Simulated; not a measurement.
in.yaml

```yaml
crystal:
  periodic: [false, false, false]
  atoms:
    - {symbol: Ga, position_ang: [-0.000101, -0.376720, 2.227779]}
    - {symbol: Al, position_ang: [-0.001767, -0.246394, -0.406627]}
    - {symbol: P, position_ang: [0.000312, -0.398005, -2.579296]}
    - {symbol: H, position_ang: [0.001556, 1.021119, 0.758143]}
basis:
  gaussian: {orbitals: cc-pVDZ}
total_charge: 1
magnetization: {spin_polarized: true, initial_magnetization: 3}
correlation: {method: bccd, electrons: outside_noble_gas}
scf: {lower_state_search: full}
output: {forces: true}
```

```sh
$ dft run in.yaml --threads 1 --pin off --events-out ev --progress --plain --max-ram 2393MiB
```

Output:

```
740 factors; integrals over basis functions are off by at most 1.1e-3 eV
mean field evaluation 1: about -68194.2701 eV, gradient 1.0e1 eV
mean field evaluation 2: about -68194.2752 eV, gradient 1.0e1 eV
mean field evaluation 4: about -68196.2812 eV, gradient 2.0e0 eV
mean field evaluation 8: about -68196.4482 eV, gradient 2.9e-1 eV
mean field evaluation 16: about -68196.2754 eV, gradient 2.0e0 eV
mean field evaluation 32: about -68195.3938 eV, gradient 4.0e0 eV
mean field evaluation 64: about -68196.4538 eV, gradient 1.3e-1 eV
mean field evaluation 96: about -68196.4552 eV, gradient 3.2e-3 eV
mean field evaluation 128: about -68196.4552 eV, gradient 2.0e-6 eV
mean field evaluation 160: about -68193.5547 eV, gradient 9.9e-1 eV
mean field evaluation 192: about -68193.5088 eV, gradient 4.5e-1 eV
mean field -68196.45517865 eV, -2506.1735025978 hartree, gradient 3.3e-6 eV, S^2 3.801154; 12 other end points of the search recorded, 0 dependent functions left out
determinant -68196.45517865 eV, -2506.1735025978 hartree, with singles and doubles -68201.87082418 eV, -2506.3725239000 hartree
determinant -68194.75826643 eV, -2506.1111422240 hartree, with singles and doubles -68200.42800754 eV, -2506.3195013667 hartree
24 core orbitals not correlated: weight in the atoms' cores, before any rotation towards them, 1.000 or more for the frozen orbitals, at most 0.000 for the correlated occupied ones
reference -68196.45517865 eV, -2506.1735025978 hartree; 7, 4 occupied and 37, 40 virtual orbitals, 740 factors
second order -4.19420981 eV of doubles, -0.00000000 eV of singles
cycle   1  -5.41208682 eV  change    3.6e-3 eV  update   9.7e-3
cycle   2  -5.40847713 eV  change    3.6e-3 eV  update   3.7e-3
cycle   3  -5.40678411 eV  change    1.7e-3 eV  update   2.5e-3
cycle   4  -5.40714572 eV  change   -3.6e-4 eV  update   1.3e-3
cycle   5  -5.40786043 eV  change   -7.1e-4 eV  update   6.9e-4
cycle   6  -5.40791060 eV  change   -5.0e-5 eV  update   3.9e-4
cycle   7  -5.40789017 eV  change    2.0e-5 eV  update   2.3e-4
cycle   8  -5.40787358 eV  change    1.7e-5 eV  update   1.2e-4
cycle   9  -5.40783964 eV  change    3.4e-5 eV  update   5.5e-5
cycle  10  -5.40782838 eV  change    1.1e-5 eV  update   2.6e-5
cycle  11  -5.40782985 eV  change   -1.5e-6 eV  update   1.2e-5
cycle  12  -5.40783039 eV  change   -5.5e-7 eV  update   5.6e-6
cycle  13  -5.40783110 eV  change   -7.0e-7 eV  update   2.3e-6
cycle  14  -5.40783134 eV  change   -2.4e-7 eV  update   1.0e-6
cycle  15  -5.40783136 eV  change   -2.1e-8 eV  update   4.9e-7
the calculation of the forces begins
Total energy: -68201.86301001 eV, -2506.3722367346 hartree
Atom 0 at    -0.000101    -0.376720     2.227779 Å, force    -0.000172    -0.319315     1.083120 eV/Å
Atom 1 at    -0.001767    -0.246394    -0.406627 Å, force    -0.001906     0.370448     2.112178 eV/Å
Atom 2 at     0.000312    -0.398005    -2.579296 Å, force     0.002270    -0.110113    -2.577626 eV/Å
Atom 3 at     0.001556     1.021119     0.758143 Å, force    -0.000192     0.058979    -0.617673 eV/Å
Dipole moment:    -0.000774     0.007650    -0.023094 e Å
```

Forces (eV/Å):
```
Ga   0.000 -0.319  1.083
Al  -0.002  0.370  2.112
P    0.002 -0.110 -2.578
H    0.000  0.059 -0.618
```

Ran on 1 thread of Arm Neoverse N1, shared host: 38 s wall, 0.27 GiB peak host memory.
